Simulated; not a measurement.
# Nudged elastic band run: C5H8O

Input:

```yaml
crystal:
  periodic: [false, false, false]
  atoms:
    - { symbol: C, position_ang: [-1.17995, -1.505965, 2.088928] }
    - { symbol: C, position_ang: [-0.512953, -1.099714, 0.861357] }
    - { symbol: C, position_ang: [0.044167, -0.776868, -0.168111] }
    - { symbol: C, position_ang: [0.732004, -0.347253, -1.383562] }
    - { symbol: O, position_ang: [1.482524, 0.88001, -1.228435] }
    - { symbol: C, position_ang: [0.655125, 2.021883, -0.934332] }
    - { symbol: H, position_ang: [-0.523176, -2.116286, 2.718753] }
    - { symbol: H, position_ang: [-2.079126, -2.095531, 1.876501] }
    - { symbol: H, position_ang: [-1.489319, -0.63585, 2.678972] }
    - { symbol: H, position_ang: [1.476057, -1.087402, -1.691263] }
    - { symbol: H, position_ang: [0.006467, -0.234728, -2.205768] }
    - { symbol: H, position_ang: [0.123689, 1.896611, 0.016938] }
    - { symbol: H, position_ang: [-0.079655, 2.197521, -1.733223] }
    - { symbol: H, position_ang: [1.331246, 2.87437, -0.868055] }
basis:
  gaussian: { orbitals: "6-31G" }
hamiltonian:
  xc: pbe0
  dispersion: d4
neb:
  order_check: false
  images: 5
  f_tol: 0.5
  max_iterations: 56
  final_atoms:
    - { symbol: C, position_ang: [-1.17936887, -1.50520788, 2.0880302] }
    - { symbol: C, position_ang: [-0.49817361, -1.1027081, 0.86713651] }
    - { symbol: C, position_ang: [0.07137317, -0.77953773, -0.15555133] }
    - { symbol: C, position_ang: [0.77103602, -0.34832412, -1.36345913] }
    - { symbol: O, position_ang: [1.48172767, 0.90243667, -1.21201292] }
    - { symbol: C, position_ang: [0.61481913, 2.02331979, -0.95246486] }
    - { symbol: H, position_ang: [-0.63908481, -2.30777299, 2.60247772] }
    - { symbol: H, position_ang: [-2.1933198, -1.86583717, 1.88089608] }
    - { symbol: H, position_ang: [-1.26486775, -0.66553578, 2.78718672] }
    - { symbol: H, position_ang: [1.54146026, -1.07037426, -1.64694823] }
    - { symbol: H, position_ang: [0.05863876, -0.26828547, -2.20092002] }
    - { symbol: H, position_ang: [0.07030956, 1.89855506, -0.00825421] }
    - { symbol: H, position_ang: [-0.11061033, 2.16254435, -1.76731196] }
    - { symbol: H, position_ang: [1.26316061, 2.89752563, -0.89010456] }
  initial_path:
    images:
      - { positions_ang: [[-1.17995, -1.505965, 2.088928], [-0.512953, -1.099714, 0.861357], [0.044167, -0.776868, -0.168111], [0.732004, -0.347253, -1.383562], [1.482524, 0.88001, -1.228435], [0.655125, 2.021883, -0.934332], [-0.523176, -2.116286, 2.718753], [-2.079126, -2.095531, 1.876501], [-1.489319, -0.63585, 2.678972], [1.476057, -1.087402, -1.691263], [0.006467, -0.234728, -2.205768], [0.123689, 1.896611, 0.016938], [-0.079655, 2.197521, -1.733223], [1.331246, 2.87437, -0.868055]] }
      - { positions_ang: [[-1.14746636, -1.57567516, 2.130026], [-0.51028053, -1.13723473, 0.89558503], [0.0260729, -0.79348338, -0.13210918], [0.73360031, -0.34759645, -1.35153495], [1.46516993, 0.85875362, -1.17637159], [0.64350375, 2.01693562, -0.95155736], [-0.487137, -2.17310381, 2.74124503], [-2.00531836, -1.83242319, 1.63741373], [-1.47020657, -0.69291016, 2.74101098], [1.43831965, -1.10010116, -1.66577833], [-0.02200824, -0.22160037, -2.15712342], [0.06305974, 1.91307313, -0.03131314], [-0.04505819, 2.18561634, -1.80094382], [1.30484896, 2.8705477, -0.84984899]] }
      - { positions_ang: [[-1.11498272, -1.64538532, 2.171124], [-0.50760806, -1.17475547, 0.92981305], [0.00797881, -0.81009875, -0.09610736], [0.73519662, -0.34793991, -1.3195079], [1.44781585, 0.83749724, -1.12430817], [0.6318825, 2.01198825, -0.96878271], [-0.45109799, -2.22992162, 2.76373706], [-1.93151072, -1.56931538, 1.39832646], [-1.45109413, -0.74997032, 2.80304996], [1.40058231, -1.11280033, -1.64029366], [-0.05048348, -0.20847274, -2.10847885], [0.00243048, 1.92953526, -0.07956427], [-0.01046137, 2.17371169, -1.86866463], [1.27845191, 2.8667254, -0.83164298]] }
      - { positions_ang: [[-1.08249909, -1.71509548, 2.212222], [-0.5049356, -1.2122762, 0.96404108], [-0.01011529, -0.82671413, -0.06010554], [0.73679293, -0.34828336, -1.28748084], [1.43046178, 0.81624086, -1.07224476], [0.62026125, 2.00704087, -0.98600807], [-0.41505899, -2.28673943, 2.78622909], [-1.85770307, -1.30620757, 1.15923919], [-1.4319817, -0.80703048, 2.86508894], [1.36284496, -1.12549949, -1.61480899], [-0.07895873, -0.19534511, -2.05983427], [-0.05819878, 1.9459974, -0.12781541], [0.02413544, 2.16180703, -1.93638545], [1.25205487, 2.86290309, -0.81343697]] }
      - { positions_ang: [[-1.11478901, -1.64513295, 2.17082474], [-0.5026816, -1.1757535, 0.93173955], [0.01704753, -0.81098866, -0.0919208], [0.74820729, -0.34829695, -1.31280694], [1.44755041, 0.84497279, -1.11883414], [0.61844721, 2.01246718, -0.974827], [-0.48973426, -2.29375062, 2.72497863], [-1.96957532, -1.49275077, 1.39979148], [-1.37627705, -0.75986558, 2.83912153], [1.42238339, -1.10712441, -1.62552207], [-0.0330929, -0.21965856, -2.10686285], [-0.01536267, 1.93018328, -0.08796167], [-0.02077982, 2.1620528, -1.88002762], [1.25575678, 2.87444394, -0.83899283]] }
      - { positions_ang: [[-1.14707894, -1.57517041, 2.12942747], [-0.50042761, -1.1392308, 0.89943803], [0.04421035, -0.7952632, -0.12373607], [0.75962166, -0.34831053, -1.33813304], [1.46463904, 0.87370473, -1.16542353], [0.61663317, 2.01789349, -0.96364593], [-0.56440954, -2.3007618, 2.66372818], [-2.08144756, -1.67929397, 1.64034378], [-1.3205724, -0.71270068, 2.81315413], [1.48192182, -1.08874933, -1.63623515], [0.01277293, -0.24397202, -2.15389144], [0.02747345, 1.91436917, -0.04810794], [-0.06569507, 2.16229857, -1.82366979], [1.25945869, 2.88598478, -0.8645487]] }
      - { positions_ang: [[-1.17936887, -1.50520788, 2.0880302], [-0.49817361, -1.1027081, 0.86713651], [0.07137317, -0.77953773, -0.15555133], [0.77103602, -0.34832412, -1.36345913], [1.48172767, 0.90243667, -1.21201292], [0.61481913, 2.02331979, -0.95246486], [-0.63908481, -2.30777299, 2.60247772], [-2.1933198, -1.86583717, 1.88089608], [-1.26486775, -0.66553578, 2.78718672], [1.54146026, -1.07037426, -1.64694823], [0.05863876, -0.26828547, -2.20092002], [0.07030956, 1.89855506, -0.00825421], [-0.11061033, 2.16254435, -1.76731196], [1.26316061, 2.89752563, -0.89010456]] }
```

Command:

```bash
$ dft run input.yaml --threads 1 --pin off --max-ram 2048MiB --backend cpu --events-out ev --progress --plain --runs-dir out
```

Output, in part (warnings, iteration lines, the closing report on the highest movable image, with atoms numbered from 0):

```
NEB end point (image 0): max|allowed force component| = 1.118e-2 eV/Å (the criterion of neb.relax_end_points is 1.000e-1)
NEB end point (image 6): max|allowed force component| = 1.598e-2 eV/Å (the criterion of neb.relax_end_points is 1.000e-1)
WARN: NEB: the barrier is in doubt: the path turns back at the climbing image. Check it with more images (neb.images), a lower neb.f_tol or relaxed end points
NEB iter   1: max|band force component| = 5.749e0 eV/Å  barrier→ = 4.2216 eV  barrier← = 4.2217 eV  Δτ_max = 0.2000 Å  (177 SCF iters)
NEB iter   2: max|band force component| = 3.438e0 eV/Å  barrier→ = 2.3105 eV  barrier← = 2.3106 eV  Δτ_max = 0.1999 Å  (148 SCF iters)
NEB iter   3: max|band force component| = 2.166e0 eV/Å  barrier→ = 1.2948 eV  barrier← = 1.2949 eV  Δτ_max = 0.2000 Å  (148 SCF iters)
NEB iter   4: max|band force component| = 3.043e0 eV/Å  barrier→ = 0.5219 eV  barrier← = 0.5220 eV  Δτ_max = 0.1003 Å  (154 SCF iters)
NEB iter   5: max|band force component| = 8.580e-1 eV/Å  barrier→ = 0.2612 eV  barrier← = 0.2613 eV  Δτ_max = 0.1952 Å  (150 SCF iters)
NEB iter   6: max|band force component| = 9.602e-1 eV/Å  barrier→ = 0.1098 eV  barrier← = 0.1099 eV  Δτ_max = 0.1968 Å  (145 SCF iters)
NEB iter   7: max|band force component| = 3.042e-1 eV/Å  barrier→ = 0.0182 eV  barrier← = 0.0183 eV  CI = image 3  Δτ_max = 0.0000 Å  (279 SCF iters)
Total energy: -7349.58959412 eV, -270.0924358531 hartree
Atom 0 at    -1.162384    -1.492622     2.090422 Å, force    -0.119812    -0.003236    -0.132502 eV/Å
Atom 1 at    -0.457321    -1.091831     0.881111 Å, force    -0.139944    -0.070709     0.044498 eV/Å
Atom 2 at     0.041876    -0.796961    -0.185642 Å, force     0.266309     0.128148     0.126605 eV/Å
Atom 3 at     0.748555    -0.353404    -1.383157 Å, force    -0.067777     0.016769    -0.099360 eV/Å
Atom 4 at     1.476548     0.886458    -1.209344 Å, force     0.021714    -0.057599    -0.009386 eV/Å
Atom 5 at     0.628541     2.016048    -0.925848 Å, force    -0.049350    -0.053700     0.030287 eV/Å
Atom 6 at    -0.593869    -2.206305     2.698130 Å, force     0.008615     0.022011    -0.083987 eV/Å
Atom 7 at    -2.111329    -1.962081     1.802310 Å, force    -0.011534    -0.071320     0.179844 eV/Å
Atom 8 at    -1.406026    -0.634992     2.727517 Å, force     0.053734     0.029258    -0.030316 eV/Å
Atom 9 at     1.504550    -1.084404    -1.682403 Å, force     0.041369     0.022867     0.023174 eV/Å
Atom 10 at     0.041245    -0.248215    -2.220743 Å, force    -0.034225     0.014998    -0.027930 eV/Å
Atom 11 at     0.104984     1.890617     0.030319 Å, force    -0.000024     0.008632    -0.015867 eV/Å
Atom 12 at    -0.115330     2.166092    -1.722134 Å, force     0.017968     0.009210     0.003527 eV/Å
Atom 13 at     1.287061     2.882398    -0.871837 Å, force     0.012958     0.004671    -0.008586 eV/Å
Dipole moment:    -0.426241    -0.045527     0.152948 e Å
```

The run converged. The threshold of 0.5 eV/Å is loose, so the images may lie well off the minimum-energy path. The order of the stationary point at the top wasn't checked. Limits of this set-up: no polarisation functions.

Final band:

```
image  path coordinate (Å)  energy (eV)
    0                 0.00        0.000
    1                 0.20        0.001
    2                 0.40        0.004
    3                 0.60        0.018
    4                 0.76        0.003
    5                 0.90        0.001
    6                 1.05        0.000
```

Time of the run: 5 min on 1 thread of Arm Neoverse N1, on a shared host, peak memory 0.18 GiB.
